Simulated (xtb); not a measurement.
CH2Cl2, triplet, at the geometry of the source list (a higher spin typed on purpose: for a closed-shell molecule this is an excited state). Base run: GFN2-xTB (xtb).

Input for xtb:
```
$ xtb mol.xyz --gfn 2 --uhf 2 --json

# file mol.xyz
5

Cl    -1.44920000     0.86250000    -0.04120000
C     -0.00220000    -0.15550000     0.00900000
Cl     1.47330000     0.81980000    -0.05570000
H     -0.00570000    -0.71150000     0.94580000
H     -0.01620000    -0.81530000    -0.85780000
```

The base run was repeated with changes; each row names its change, and settings that it needs were set with it.

```
change        ΔE vs base (kcal/mol)  dipole (D)  SCF cycles
------------  ---------------------  ----------  ----------
base                          0.000        2.72          13
gbsa = chcl3                  -3.26        2.83          12
file = coord                  0.000        2.72          13
acc = 30                      0.000        2.72           9
etemp = 5000                 -20.69        2.47          13
acc = 0.0001                  0.000        2.72          22
```

ALPB and GBSA are two models with their own fitted parameters for each solvent, which aren't always the measured dielectric constant.
